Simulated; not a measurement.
**Cost against result**

Saddle point of C2H4Cl2, singlet (C₂H₄Cl₂ (CC(Cl)Cl) → C₂H₃Cl (C=CCl) + HCl; bonds formed: Cl1–H8; bonds broken: Cl1–C2, C5–H8), PBE0-D4/def2-TZVP structure:

```json
{"atom": "Cl1", "x (Å)": "-1.6775", "y (Å)": "-0.4836", "z (Å)": "1.5045"}
{"atom": "C2", "x (Å)": "-0.2968", "y (Å)": "0.0653", "z (Å)": "-0.7068"}
{"atom": "H3", "x (Å)": "-0.8298", "y (Å)": "-0.8068", "z (Å)": "-1.0621"}
{"atom": "Cl4", "x (Å)": "-0.8895", "y (Å)": "1.5206", "z (Å)": "-1.2611"}
{"atom": "C5", "x (Å)": "0.8293", "y (Å)": "-0.0230", "z (Å)": "0.1229"}
{"atom": "H6", "x (Å)": "1.4248", "y (Å)": "0.8736", "z (Å)": "0.2528"}
{"atom": "H7", "x (Å)": "1.3661", "y (Å)": "-0.9673", "z (Å)": "0.0722"}
{"atom": "H8", "x (Å)": "0.0734", "y (Å)": "-0.1786", "z (Å)": "1.0775"}
```

Barriers are electronic and count from the start structure reached by relaxing down the imaginary mode.

Program: an electronic-structure code. Basis: as named in each row. Cores are frozen in the correlated methods. B3LYP uses VWN-RPA correlation. Extrapolation: Hartree–Fock as exp(−7.88 √X), correlation as X^−2.97.

Times are rough, for one single point on 4 threads of a shared host (Oxide Virtual Turin-like).

The estimate by CCSD(T) at an estimated basis limit (MP2 extrapolated from triple and quadruple zeta, plus CCSD(T) − MP2 in triple zeta) is 60.64 kcal/mol.

```csv
method,basis,time (s),barrier (kcal/mol),method less estimate
HF,STO-3G,under 1,116.83,56.20
PBE-D4,STO-3G,under 1,75.00,14.37
SPW92,def2-SVP,under 1,50.56,-10.08
B3LYP-D4,6-31G,under 1,50.93,-9.71
PBE-D4,def2-SVP,under 1,49.92,-10.71
PBE0-D4,def2-SVP,under 1,57.66,-2.98
SPW92,def2-TZVPP,under 1,49.21,-11.43
PBE-D4,def2-TZVPP,under 1,48.96,-11.68
BLYP-D4,def2-TZVPP,1,46.73,-13.91
B3LYP-D4,def2-TZVPP,1,53.00,-7.64
BHLYP-D4,def2-TZVPP,1,60.38,-0.26
r2SCAN-D4,def2-TZVPP,1,51.78,-8.85
PBE0-D4,def2-TZVPP,1,56.43,-4.21
CAM-B3LYP-D4,def2-TZVPP,1,57.98,-2.66
CCSD(T),def2-SVP,2,65.67,5.04
wB97M-V,def2-SVP,2,61.66,1.02
r2SCAN0-D4,def2-TZVPP,2,57.54,-3.09
B2PLYP,def2-TZVPP,2,56.70,-3.94
PBE-QIDH,def2-TZVPP,2,62.28,1.64
RPA on PBE,def2-TZVPP,2,59.09,-1.54
wB97X-V,def2-TZVPP,3,61.82,1.18
B97M-V,def2-TZVPP,3,53.37,-7.26
wB97M-V,def2-TZVPP,4,59.46,-1.17
MP2,def2-QZVPP,8,63.31,2.68
CCSD(T),def2-TZVPP,28,61.72,1.09
```

All methods are single points on the PBE0-D4 structures.

No T1 diagnostic of these runs exceeds 0.028. The T1 diagnostic is large here, which may signal multireference character or strong orbital relaxation, so CCSD(T) is less sure.
